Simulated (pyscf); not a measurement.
H₃C–O–Si(CH₃)(O–CH₃)–O–CH₃ + H atom (H•) -> methane (CH₄) + H₃C–O–Si(CH₃)(O•)–O–CH₃, a substitution at C (doublet surface; C–O broken, C–H formed). Structures and frequencies: ωB97X-D3(BJ)/def2-SVP in PySCF. Energies in kcal/mol from the separated reactants.

Small-basis levels: PySCF, no dispersion term, spherical d functions. AM1 to PM7: differences of heats of formation from MOPAC, which are fitted to 298 K values and so differ in kind from electronic energies by zero-point and thermal terms. Open shells are spin-unrestricted. 

```json
[
 {"level": "HF/STO-3G", "barrier": "50.9", "reaction energy": "-48.7"},
 {"level": "HF/3-21G", "barrier": "44.4", "reaction energy": "-28.4"},
 {"level": "HF/6-31G*", "barrier": "___", "reaction energy": "-26.1"},
 {"level": "SVWN5/6-31G*", "barrier": "14.3", "reaction energy": "-6.8"},
 {"level": "PBE/6-31G*", "barrier": "21.0", "reaction energy": "-15.7"},
 {"level": "B3LYP/STO-3G", "barrier": "21.2", "reaction energy": "-42.3"},
 {"level": "B3LYP/3-21G", "barrier": "19.7", "reaction energy": "-23.5"},
 {"level": "B3LYP/LANL2DZ", "barrier": "19.1", "reaction energy": "-27.1"},
 {"level": "B3LYP/6-31G*", "barrier": "___", "reaction energy": "-19.8"},
 {"level": "M06-2X/6-31G*", "barrier": "31.0", "reaction energy": "-11.6"},
 {"level": "AM1", "barrier": "27.8", "reaction energy": "-5.3"},
 {"level": "PM7", "barrier": "22.6", "reaction energy": "-17.4"},
 {"level": "ωB97M-D3(BJ)/def2-TZVP", "barrier": "___", "reaction energy": "-14.3"}
]
```

Task: Some entries are withheld; supply them.

Result: 
- HF/6-31G*, barrier: 50.3
- B3LYP/6-31G*, barrier: 25.8
- ωB97M-D3(BJ)/def2-TZVP, barrier: 28.6

Against the last row the barrier runs from -14.3 (SVWN5/6-31G*) to +22.4 kcal/mol (HF/STO-3G). ωB97M-D3(BJ)/def2-TZVP has limits of its own. Abstraction by the radical was not located in this set and often lies lower. H₃C–O–Si(CH₃)(O–CH₃)–O–CH₃ lies 17.0 kcal/mol over its isomer H₃C–CH₂–O–Si(CH₃)(OH)–O–CH₃ (electronic energy, ωB97M-D3(BJ)/def2-TZVP). This is the saddle that the search found; another between the same sides may lie lower. The angle at the attacked C is 176°.
